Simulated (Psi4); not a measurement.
# B3LYP/def2-TZVP (sweep point 3) run of CH6Si (SMILES C[SiH3])

What is the vertical electron affinity of CH6Si at B3LYP/def2-TZVP (sweep point 3)? 

The calculation is run with Psi4 1.11.

## Step 1: The structure to begin with

The species is CH6Si (8 atoms), meant as a singlet with charge 0. As SMILES, `C[SiH3]`. The shape is that of a PBE0-D4/def2-TZVP optimisation.

Bond lengths: C1–Si2 1.871 Å, C1–H3 1.092 Å, C1–H4 1.092 Å, C1–H5 1.092 Å, Si2–H6 1.488 Å, Si2–H7 1.488 Å, Si2–H8 1.488 Å. Some angles: C1–Si2–H6 110.7°, C1–Si2–H7 110.7°, C1–Si2–H8 110.7°, Si2–C1–H3 110.8°, Si2–C1–H4 110.8°, Si2–C1–H5 110.8°, H6–Si2–H7 108.2°, H6–Si2–H8 108.2°, H7–Si2–H8 108.2°, H3–C1–H4 108.1°.

## Step 2: The energy at B3LYP/def2-TZVP (sweep point 3)

ch6si.in reads:

```
memory 1600 mb

molecule molecule1 {
  0 1
  C     -0.181500     0.239740    -0.940300
  Si     0.162420    -0.214550     0.841500
  H     -1.240470     0.112510    -1.175580
  H      0.395470    -0.391420    -1.619800
  H      0.086600     1.280720    -1.133860
  H     -0.624960     0.646220     1.765390
  H      1.605560    -0.040010     1.159870
  H     -0.203110    -1.633210     1.102780
  units angstrom
  symmetry c1
}

set basis def2-TZVP
set puream true
set scf_type pk
set dft_radial_points 99
set dft_spherical_points 590

energy('b3lyp')
```

Run with:

```sh
$ psi4 ch6si.in ch6si.out -n 1
```

ch6si.out:

```text
[...]
  Running in c1 symmetry.
[...]
  Nuclear repulsion =   62.848655984179004
[...]
  Multiplicity = 1
[...]
  Nalpha       = 13
  Nbeta        = 13
[...]
    Number of basis functions: 104
[...]
   @RKS iter   1:  -330.96489157129162   -2.53808e-01   7.63180e-03 DIIS/ADIIS
[...]
   @RKS iter   7:  -331.26019818342496   -2.69938e-07   7.93269e-07 DIIS
[...]
    Orbital Energies [Eh]
    ---------------------
    Doubly Occupied:
       1A    -66.099589     2A    -10.160576     3A     -5.263152
       4A     -3.620957     5A     -3.620957     6A     -3.620420
       7A     -0.706222     8A     -0.520596     9A     -0.417145
      10A     -0.417144    11A     -0.336717    12A     -0.336717
      13A     -0.330772
[...]
  @RKS Final Energy:  -331.26019818342496
   => Energetics <=
    Nuclear Repulsion Energy =             62.8486559841790040
    One-Electron Energy =                -580.8253303762312498
    Two-Electron Energy =                 209.8025511924889202
    DFT Exchange-Correlation Energy =     -23.0860749838616428
    Empirical Dispersion Energy =           0.0000000000000000
    VV10 Nonlocal Energy =                  0.0000000000000000
    Total Energy =                       -331.2601981834249614
[...]
 Multipole Moments:
 ------------------------------------------------------------------------------------
     Multipole            Electronic (a.u.)      Nuclear  (a.u.)        Total (a.u.)
 ------------------------------------------------------------------------------------
 L = 1.  Multiply by 2.5417464519 to convert [e a0] to [Debye]
 Dipole X            :          0.2128538           -0.2712066           -0.0583529
 Dipole Y            :         -0.2812195            0.3582950            0.0770756
 Dipole Z            :          1.1029986           -1.4052898           -0.3022912
 Magnitude           :                                                    0.3173731
[...]
```

It took 20 s on 1 thread of Intel Xeon at 2.70GHz, shared host; peak memory 0.71 GiB.

## Step 3: The doublet anion, same level

calc.inp reads:

```
memory 1600 MB

molecule {
  -1 2
  C     -0.181500     0.239740    -0.940300
  Si     0.162420    -0.214550     0.841500
  H     -1.240470     0.112510    -1.175580
  H      0.395470    -0.391420    -1.619800
  H      0.086600     1.280720    -1.133860
  H     -0.624960     0.646220     1.765390
  H      1.605560    -0.040010     1.159870
  H     -0.203110    -1.633210     1.102780
  symmetry c1
}

set basis def2-TZVP
set reference uks
set puream true
set scf_type pk
set dft_radial_points 99
set dft_spherical_points 590
set maxiter 100

energy('b3lyp')
```

Run with:

```sh
$ psi4 calc.inp calc.out -n 1
```

calc.out:

```text
[...]
  Running in c1 symmetry.
[...]
  Nuclear repulsion =   62.848655984179004
[...]
  Multiplicity = 2
[...]
  Nalpha       = 14
  Nbeta        = 13
[...]
    Number of basis functions: 104
[...]
   @UKS iter   1:  -330.68293492675321    2.81483e-02   9.10129e-03 DIIS/ADIIS
[...]
   @UKS iter   9:  -331.18490791144154   -3.27424e-07   6.38092e-07 DIIS
[...]
   @S^2 Observed:                7.508569056E-01
[...]
    Orbital Energies [Eh]
    ---------------------
    Alpha Occupied:
       1A    -65.909072     2A     -9.959533     3A     -5.070644
       4A     -3.428999     5A     -3.428999     6A     -3.427529
       7A     -0.515604     8A     -0.331879     9A     -0.227059
      10A     -0.227057    11A     -0.150703    12A     -0.150703
      13A     -0.140988    14A      0.135046
    Alpha Virtual:
      15A      0.218711    16A      0.218712    17A      0.222483
      18A      0.237466    19A      0.256393    20A      0.256393
      21A      0.337534    22A      0.337535    23A      0.361498
      24A      0.361499    25A      0.366297    26A      0.399094
[...]
  @UKS Final Energy:  -331.18490791144154
   => Energetics <=
    Nuclear Repulsion Energy =             62.8486559841790040
    One-Electron Energy =                -585.7146047258730732
    Two-Electron Energy =                 214.8960090190633139
    DFT Exchange-Correlation Energy =     -23.2149681888107899
    Empirical Dispersion Energy =           0.0000000000000000
    VV10 Nonlocal Energy =                  0.0000000000000000
    Total Energy =                       -331.1849079114415986
[...]
 Multipole Moments:
 ------------------------------------------------------------------------------------
     Multipole            Electronic (a.u.)      Nuclear  (a.u.)        Total (a.u.)
 ------------------------------------------------------------------------------------
 L = 1.  Multiply by 2.5417464519 to convert [e a0] to [Debye]
 Dipole X            :          0.2542339           -0.2712066           -0.0169727
 Dipole Y            :         -0.3358894            0.3582950            0.0224057
 Dipole Z            :          1.3174146           -1.4052898           -0.0878752
 Magnitude           :                                                    0.0922612
[...]
```

Run time: 34 s. Hardware: 1 thread of Intel Xeon at 2.70GHz, shared host; peak memory 0.71 GiB.

## Step 4: Summary of results

At B3LYP/def2-TZVP (sweep point 3):

| quantity | value |
| --- | --- |
| singlet CH6Si: total energy | -331.26020 Eh |
| singlet CH6Si: dipole moment | 0.81 D |
| singlet CH6Si: HOMO energy | -9.00 eV |
| singlet CH6Si: LUMO energy | 0.42 eV |
| singlet CH6Si: HOMO–LUMO gap | 9.43 eV |
| doublet anion: total energy | -331.18491 Eh |
| doublet anion: HOMO energy (highest over α and β) | 3.67 eV |
| doublet anion: LUMO energy (lowest over α and β) | 5.01 eV |
| doublet anion: ⟨S²⟩ | 0.751 |
| vertical electron affinity (to the doublet anion) | -2.049 eV |

**Reading.** The anion lies 2.05 eV (198 kJ/mol) above the neutral: the electron isn't bound at this level, and such a value depends on the basis. Without diffuse functions anions come out too high. The HOMO (doublet anion) lies at positive energy, 3.67 eV; only total energies tell whether the electron is bound.
